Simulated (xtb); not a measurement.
# C3H4ClF (SMILES C/C(Cl)=C\F) at 3 levels

Wanted: a comparison of 3 runs (GFN-FF, GFN2-xTB, GFN1-xTB) of C3H4ClF. 

The results are computed with xtb 6.7.1.

4 further runs of the same task are left out: 2 that didn't finish, 2 set aside as unsound or not needed.

## Step 1: The structure to begin with

C3H4ClF has 9 atoms, charge 0, and is taken as a singlet. SMILES: `C/C(Cl)=C\F`. The coordinates come from a GFN2-xTB relaxation.

Bond lengths: C1–C2 1.494 Å, C2–Cl3 1.726 Å, C2–C4 1.326 Å, C4–F5 1.345 Å, C1–H6 1.085 Å, C1–H7 1.089 Å, C1–H8 1.089 Å, C4–H9 1.078 Å. Some angles: C1–C2–Cl3 117.2°, C1–C2–C4 124.9°, Cl3–C2–C4 117.9°, C2–C4–F5 120.5°, C2–C1–H6 110.7°, C2–C1–H7 110.0°, C2–C1–H8 110.0°, C2–C4–H9 126.6°, F5–C4–H9 112.9°, H6–C1–H7 109.2°.

## Step 2: Energy and forces at GFN-FF (run 1)

File xtb.inp:

```
$chrg 0
$spin 0
$end
```

File coord:

```
$coord
     -0.070430092665     -1.692268641864     -1.368142816968  c
     -0.031274967363     -0.106542758906      0.966727193575  c
     -0.207000599692     -1.661466106032      3.827678059952  cl
      0.124986485883      2.394094027288      0.998077749982  c
      0.266942712365      3.706055286571     -1.173671101483  f
     -0.156110275155     -3.685022634804     -0.889928723870  h
      1.620005514858     -1.337774918145     -2.487068552620  h
     -1.703852663008     -1.205210630503     -2.521631643439  h
      0.156714987515      3.588136376394      2.647978732132  h
$end
```

Launch:

```
$ xtb coord --grad --input xtb.inp --gff > coord.out
```

Log:

```text
* xtb version 6.7.1
[...]
         ::                     SUMMARY                     ::
         :::::::::::::::::::::::::::::::::::::::::::::::::::::
         :: total energy              -1.285732708610 Eh    ::
         :: gradient norm              0.033874000657 Eh/a0 ::
         ::.................................................::
         :: bond energy               -1.324219157764 Eh    ::
         :: angle energy               0.002179002145 Eh    ::
         :: torsion energy             0.000332797758 Eh    ::
         :: repulsion energy           0.067837573396 Eh    ::
         :: electrostat energy        -0.028314980786 Eh    ::
         :: dispersion energy         -0.003848111416 Eh    ::
         :: HB energy                 -0.000002389519 Eh    ::
         :: XB energy                  0.000000000000 Eh    ::
         :: bonded atm energy          0.000302557577 Eh    ::
         :: external energy            0.000000000000 Eh    ::
         :: add. restraining           0.000000000000 Eh    ::
         :: total charge               0.000000000000 e     ::
[...]
molecular dipole:
                 x           y           z       tot (Debye)
 q only:       -0.042      -0.731      -0.142       1.896
           -------------------------------------------------
          | TOTAL ENERGY               -1.285732708610 Eh   |
          | GRADIENT NORM               0.033874000657 Eh/α |
           -------------------------------------------------
########################################################################
[WARNING] Runtime exception occurred
-1- gfnff_setup: Could not read topology file.
########################################################################
[...]
```

Standard error:

```text
normal termination of xtb
```

Wall time 0.014 s (1 thread of Arm Neoverse V1, shared host).

## Step 3: Energy and forces at GFN2-xTB (run 2)

File detailed.inp:

```
$chrg 0
$spin 0
$end
```

File input.xyz:

```xyz
9
C3H4ClF
C     -0.03727000    -0.89551000    -0.72399000
C     -0.01655000    -0.05638000     0.51157000
Cl    -0.10954000    -0.87921000     2.02552000
C      0.06614000     1.26690000     0.52816000
F      0.14126000     1.96116000    -0.62108000
H     -0.08261000    -1.95003000    -0.47093000
H      0.85727000    -0.70792000    -1.31610000
H     -0.90164000    -0.63777000    -1.33439000
H      0.08293000     1.89876000     1.40125000
```

Launch:

```
$ xtb input.xyz --json --gfn2 --grad --input detailed.inp | tee run.log
```

Log:

```text
* xtb version 6.7.1
[...]
          :  # basis functions                  30          :
[...]
          :  # electrons                        30          :
[...]
          :  Hamiltonian                  GFN2-xTB          :
[...]
          :  net charge                          0          :
          :  unpaired electrons                  0          :
[...]
   *** convergence criteria satisfied after 12 iterations ***
[...]
         ::                     SUMMARY                     ::
         :::::::::::::::::::::::::::::::::::::::::::::::::::::
         :: total energy             -17.718163714739 Eh    ::
         :: gradient norm              0.000378500667 Eh/a0 ::
         :: HOMO-LUMO gap              4.600389140559 eV    ::
         ::.................................................::
         :: SCC energy               -17.871890206356 Eh    ::
         :: -> isotropic ES            0.014084416656 Eh    ::
         :: -> anisotropic ES         -0.001055819350 Eh    ::
         :: -> anisotropic XC          0.001323125225 Eh    ::
         :: -> dispersion             -0.004829521200 Eh    ::
         :: repulsion energy           0.153726491617 Eh    ::
         :: add. restraining           0.000000000000 Eh    ::
         :: total charge               0.000000000000 e     ::
         :::::::::::::::::::::::::::::::::::::::::::::::::::::
[...]
        15        2.0000           -0.4070586             -11.0766 (HOMO)
        16                         -0.2379974              -6.4762 (LUMO)
[...]
          | TOTAL ENERGY              -17.718163714739 Eh   |
          | GRADIENT NORM               0.000378500667 Eh/α |
          | HOMO-LUMO GAP               4.600389140559 eV   |
           -------------------------------------------------
[...]
```

Standard error:

```text
normal termination of xtb
```

Run time: 0.026 s. Hardware: 1 thread of Arm Neoverse V1, shared host.

## Step 4: Energy and forces at GFN1-xTB (run 3)

File input.inp:

```
$chrg 0
$spin 0
$end
```

coord is that of step 2.

Launch:

```
$ xtb coord --grad --gfn 1 -I input.inp --json --parallel 1 > coord.out
```

Log:

```text
* xtb version 6.7.1
[...]
          :  # basis functions                  34          :
[...]
          :  # electrons                        30          :
[...]
          :  Hamiltonian                  GFN1-xTB          :
[...]
          :  net charge                          0          :
          :  unpaired electrons                  0          :
[...]
   *** convergence criteria satisfied after 10 iterations ***
[...]
         ::                     SUMMARY                     ::
         :::::::::::::::::::::::::::::::::::::::::::::::::::::
         :: total energy             -17.865762423890 Eh    ::
         :: gradient norm              0.009693921406 Eh/a0 ::
         :: HOMO-LUMO gap              4.679804037878 eV    ::
         ::.................................................::
         :: SCC energy               -18.013072634754 Eh    ::
         :: -> electrostatic           0.018232969612 Eh    ::
         :: repulsion energy           0.150175822410 Eh    ::
         :: dispersion energy         -0.002865611547 Eh    ::
         :: halogen bond corr.         0.000000000000 Eh    ::
         :: add. restraining           0.000000000000 Eh    ::
         :: total charge               0.000000000000 e     ::
         :::::::::::::::::::::::::::::::::::::::::::::::::::::
[...]
        15        2.0000           -0.4276496             -11.6369 (HOMO)
        16                         -0.2556700              -6.9571 (LUMO)
[...]
          | TOTAL ENERGY              -17.865762423890 Eh   |
          | GRADIENT NORM               0.009693921406 Eh/α |
          | HOMO-LUMO GAP               4.679804037878 eV   |
           -------------------------------------------------
[...]
```

Standard error:

```text
normal termination of xtb
```

It took 0.022 s on 1 thread of Arm Neoverse V1, shared host.

## Step 5: The series

```tsv
run	level	energy (Eh)	dipole moment (D)	dispersion energy (kJ/mol)	largest force (eV/Å)	wall time
1	GFN-FF	-1.285733	1.90	-10.10	1.006	0.014 s
2	GFN2-xTB	-17.718164	0.78	-12.68	0.013	0.026 s
3	GFN1-xTB	-17.865762	0.64	-7.52	0.278	0.022 s
```

## Step 6: Outcome

| quantity | value |
| --- | --- |
| run 3: total energy | -17.86576 Eh |
| run 3: dipole moment | 0.64 D |
| run 3: HOMO energy | -11.64 eV |
| run 3: LUMO energy | -6.96 eV |
| run 3: HOMO–LUMO gap | 4.68 eV |
| run 3: dispersion energy | -7.52 kJ/mol |
| run 3: largest force on an atom | 0.278 eV/Å |

The dipole moment (its size) runs from 0.64 D (GFN1-xTB) to 1.90 D (GFN-FF). Force-field and semi-empirical energies have zeros of their own, so their totals don't compare. All runs together took 0.062 s, the longest 0.026 s.
